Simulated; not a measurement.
## Worked example: the interaction energy

The pair of C₂H₄ (SMILES C=C, atoms 1–6) and CH₃Cl (SMILES CCl, atoms 7–11), both closed shells, in one local arrangement (a lower one may exist), relaxed at PBE0-D4/def2-TZVP:

```xyz
11
angstrom
C 0.5519 0.3338 -1.9538
C -0.4852 -0.3610 -1.5133
H 1.5170 -0.1308 -2.1261
H 0.4780 1.3951 -2.1662
H -1.4508 0.1010 -1.3394
H -0.4139 -1.4217 -1.2991
C 0.0828 0.1014 2.0881
Cl -1.3733 -0.9079 1.9856
H 0.4220 0.3130 1.0764
H 0.8433 -0.4454 2.6407
H -0.1718 1.0224 2.6073
```

Both fragments are computed in the basis of the whole pair.

Computed with an electronic-structure code (basis: def2-TZVPPD and def2-QZVPPD); correlated methods freeze the cores.

Energies in eV:

| quantity | pair | first fragment | second fragment |
| --- | --- | --- | --- |
| Hartree–Fock, triple zeta (X = 3) | -15706.62611 | -2124.30214 | -13582.34092 |
| Hartree–Fock, quadruple zeta (X = 4) | -15707.11102 | -2124.40027 | -13582.72791 |
| MP2 correlation, X = 3 | -19.43956 | -9.12968 | -10.22134 |
| MP2 correlation, X = 4 | -20.78743 | -9.67493 | -11.01787 |
| CCSD(T) correlation, X = 3 | -21.77897 | -10.20444 | -11.49641 |

Work out the interaction energy at the basis limit: extrapolate Hartree–Fock as E(X) = E∞ + A exp(−7.88 √X) and the MP2 correlation as E(X) = E∞ + B X^−2.97 (the exponents that Neese and Valeev fitted for def2-TZVPP and QZVPP, reused here for the diffuse sets), then add CCSD(T) − MP2 in triple zeta.

Each step is linear, so take the differences first (pair − first fragment − second fragment): Hartree–Fock 0.01695 (X = 3) and 0.01716 (X = 4); MP2 correlation -0.08854 and -0.09463; CCSD(T) correlation -0.07812.
Two points give E∞ = E(4) + w [E(4) − E(3)], with w = 1/(exp(7.88 (2 − √3)) − 1) = 0.1377 for Hartree–Fock and w = 1/((4/3)^2.97 − 1) = 0.7407 for the correlation.
Hartree–Fock: 0.01716 + 0.1377 × 0.00021 = 0.0172 eV.
MP2 correlation: -0.09463 + 0.7407 × (-0.00609) = -0.0991 eV.
CCSD(T) − MP2: -0.07812 − (-0.08854) = 0.0104 eV.
Sum: 0.0172 + (-0.0991) + 0.0104 = -0.0715 eV, or -1.65 kcal/mol. Plain CCSD(T) in triple zeta gives -0.0612 eV, so the larger basis shifts the result by -0.0103 eV.

T1 diagnostic: at most 0.011.

For scale, one of the runs: CCSD(T)/def2-TZVPPD, 281 basis functions, launched by `dft run in.yaml --threads 4 --pin off --events-out ev --progress --plain --max-ram 9574MiB`. Time: 2.7 min of wall clock on 4 CPU threads of an AMD EPYC 7R43; the host was shared. Peak host memory: 8 GiB.
